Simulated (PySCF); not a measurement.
Gas-phase reaction: O + C₄H₈ (1-butene) = C₃H₄ (propyne) + CH₃OH

Method: PySCF energies (xtb for GFN2) plus ideal-gas RRHO corrections (1 bar). The comparison is the NASA 1993 polynomial table, which mixes measured and estimated data. † marks an energy on the PBE0/def2-TZVP geometry and frequencies; other levels use their own. MP2 freezes the core. 6-31G* has spherical d functions here. Open shells (unrestricted): O (multiplicity 3); the rest are closed-shell singlets. GFN2 has no spin-polarisation term. Spin-orbit splitting is ignored; it lowers the true energy and changes the entropy of O. B3LYP is the form with VWN-RPA correlation. MP2 isn't extrapolated to the basis-set limit.

Levels: a) MP2/def2-SVP†; b) B3LYP/6-31G*; c) LDA/def2-TZVP†; d) GFN2-xTB; e) PBE0/def2-QZVP†.

### Question
Order the levels by the distance of their ΔH°(298 K) from the table for this reaction, closest first.

### Answer
e (+16 kJ), a (+25 kJ), b (+36 kJ), c (-77 kJ), d (-361 kJ)

The table gives -265 kJ. The order holds for this reaction alone, and for the 1993 entries, some of which have been revised since.
